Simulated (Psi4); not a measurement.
# DSD-PBEP86/def2-TZVPPD (density fitting for correlation) run of MgHF (SMILES [F][MgH])

What is the vertical singlet–triplet gap of MgHF at DSD-PBEP86/def2-TZVPPD (density fitting for correlation)? Input form: a Python script.

The results are computed with Psi4 1.11.

6 further runs of the same task are left out: 5 that didn't finish, 1 set aside as unsound or not needed.

### 1 The system as given

The species is MgHF (3 atoms), meant as a singlet with charge 0. As SMILES, `[F][MgH]`. The shape is that of a PBE0-D4/def2-TZVP optimisation.

Bond lengths: F1–Mg2 1.756 Å, Mg2–H3 1.687 Å. Angles: F1–Mg2–H3 180.0°.

### 2 A single-point energy at DSD-PBEP86/def2-TZVPPD (density fitting for correlation)

calc.py

```python
import psi4

psi4.set_memory(1600000000)
psi4.set_num_threads(1)
psi4.set_output_file('psi4.out', False)

molecule = psi4.geometry("""
F     -2.60517644     1.49704104    -1.27575411
Mg     0.02740103    -0.06122713     0.00831479
H      2.55717739    -1.55864611     1.24230595
units au
symmetry c1
no_reorient
no_com
""")

psi4.set_options({
    'basis': 'def2-TZVPPD',
    'puream': True,
    'e_convergence': 1e-09,
    'd_convergence': 1e-08,
    'scf_type': 'pk',
    'dft_radial_points': 99,
    'dft_spherical_points': 590,
    'num_frozen_docc': 2,
})

e, wfn = psi4.energy("dsd-pbep86", molecule=molecule, return_wfn=True)
print(f'dsd-pbep86 energy: {e:.10f} Eh')
```

The run is started by

```bash
$ python calc.py
```

psi4.out:

```text
[...]
  Running in c1 symmetry.
[...]
  Nuclear repulsion =   37.699329835983299
[...]
  Multiplicity = 1
[...]
  Nalpha       = 11
  Nbeta        = 11
[...]
    Number of basis functions: 92
[...]
   @RKS iter   1:  -299.96929953558487   -7.74399e-01   5.87178e-03 ADIIS/DIIS
[...]
   @RKS iter   9:  -300.06712556481233   -7.95808e-12   4.65465e-09 DIIS
[...]
    Orbital Energies [Eh]
    ---------------------
    Doubly Occupied:
       1A    -48.265756     2A    -25.630096     3A     -3.557035
       4A     -2.153480     5A     -2.153480     6A     -2.149973
       7A     -1.329923     8A     -0.515631     9A     -0.486899
      10A     -0.486899    11A     -0.375489
[...]
  @RKS Final Energy:  -300.06712556481233
   => Energetics <=
    Nuclear Repulsion Energy =             37.6993298359832991
    One-Electron Energy =                -495.7868030598693281
    Two-Electron Energy =                 165.7980604304116810
    DFT Exchange-Correlation Energy =      -7.7777127713379626
    Empirical Dispersion Energy =           0.0000000000000000
    VV10 Nonlocal Energy =                  0.0000000000000000
    Total Energy =                       -300.0671255648123292
[...]
 Multipole Moments:
 ------------------------------------------------------------------------------------
     Multipole            Electronic (a.u.)      Nuclear  (a.u.)        Total (a.u.)
 ------------------------------------------------------------------------------------
 L = 1.  Multiply by 2.5417464519 to convert [e a0] to [Debye]
 Dipole X            :         21.0177912          -20.5605982            0.4571930
 Dipole Y            :        -11.4506178           11.1799977           -0.2706201
 Dipole Z            :         10.3626693          -10.1397036            0.2229657
 Magnitude           :                                                    0.5761722
[...]
```

Standard output:

```text
dsd-pbep86 energy: -300.3071299239 Eh
```

Wall time 7.5 s (1 thread of Intel Xeon Platinum 8259CL at 2.50GHz (Skylake/Cascade Lake), shared host); peak memory 0.71 GiB.

### 3 The triplet

fhmg.py

```python
import psi4

psi4.set_memory(1600000000)
psi4.set_num_threads(1)
psi4.set_output_file('fhmg.out', False)

mol = psi4.geometry("""
0 3
F     -2.60517644     1.49704104    -1.27575411
Mg     0.02740103    -0.06122713     0.00831479
H      2.55717739    -1.55864611     1.24230595
units bohr
symmetry c1
""")

options = {'reference': 'uks', 'puream': True, 'e_convergence': 1e-09, 'd_convergence': 1e-08, 'scf_type': 'pk', 'dft_radial_points': 99, 'dft_spherical_points': 590, 'num_frozen_docc': 2, 'maxiter': 200}
psi4.set_options(options)

e_tot = psi4.energy("dsd-pbep86/def2-TZVPPD")
print('E =', round(e_tot, 9))
```

The run is started by

```bash
$ python fhmg.py
```

fhmg.out:

```text
[...]
  Running in c1 symmetry.
[...]
  Nuclear repulsion =   37.699329835983306
[...]
  Multiplicity = 3
[...]
  Nalpha       = 12
  Nbeta        = 10
[...]
    Number of basis functions: 92
[...]
   @UKS iter   1:  -299.74362733792498   -5.48727e-01   6.30061e-03 DIIS/ADIIS
[...]
   @UKS iter  12:  -299.88176990454025   -6.13909e-11   8.66009e-09 DIIS
[...]
   @S^2 Observed:                2.001054302E+00
[...]
    Orbital Energies [Eh]
    ---------------------
    Alpha Occupied:
       1A    -48.291277     2A    -25.596320     3A     -3.581851
       4A     -2.177993     5A     -2.172188     6A     -2.172188
       7A     -1.298233     8A     -0.633437     9A     -0.488872
      10A     -0.450396    11A     -0.450396    12A     -0.180700
    Alpha Virtual:
      13A     -0.020764    14A     -0.020764    15A      0.022633
      16A      0.074292    17A      0.074292    18A      0.086051
      19A      0.141620    20A      0.141620    21A      0.159641
      22A      0.159641    23A      0.165475    24A      0.204564
      25A      0.207095    26A      0.221189    27A      0.221189
[...]
  @UKS Final Energy:  -299.88176990454025
   => Energetics <=
    Nuclear Repulsion Energy =             37.6993298359833062
    One-Electron Energy =                -495.5216208538276987
    Two-Electron Energy =                 165.7020715028780842
    DFT Exchange-Correlation Energy =      -7.7615503895739382
    Empirical Dispersion Energy =           0.0000000000000000
    VV10 Nonlocal Energy =                  0.0000000000000000
    Total Energy =                       -299.8817699045402492
[...]
 Multipole Moments:
 ------------------------------------------------------------------------------------
     Multipole            Electronic (a.u.)      Nuclear  (a.u.)        Total (a.u.)
 ------------------------------------------------------------------------------------
 L = 1.  Multiply by 2.5417464519 to convert [e a0] to [Debye]
 Dipole X            :         -0.0000010           -0.0000002           -0.0000013
 Dipole Y            :          0.0001294            0.0000295            0.0001589
 Dipole Z            :         -0.7206691            3.2438015            2.5231324
 Magnitude           :                                                    2.5231324
[...]
```

On the terminal:

```text
E = -300.110406664
```

It took 13 s on 1 thread of Intel Xeon Platinum 8259CL at 2.50GHz (Skylake/Cascade Lake), shared host; peak memory 0.72 GiB.

### 4 Outcome

Level: DSD-PBEP86/def2-TZVPPD (density fitting for correlation), 2 core orbitals frozen.

```
                                                         quantity          value
                                            singlet: total energy  -300.30713 Eh
                       singlet: HOMO energy (SCF part's orbitals)      -10.22 eV
                       singlet: LUMO energy (SCF part's orbitals)        0.32 eV
                     singlet: HOMO–LUMO gap (SCF part's orbitals)       10.54 eV
                                            triplet: total energy  -300.11041 Eh
triplet: HOMO energy (SCF part's orbitals) (highest over α and β)       -4.92 eV
 triplet: LUMO energy (SCF part's orbitals) (lowest over α and β)       -4.13 eV
                                                    triplet: ⟨S²⟩          2.001
                 vertical energy of the triplet above the singlet       5.353 eV
```

At this shape the triplet lies 5.35 eV (516 kJ/mol) above the singlet.
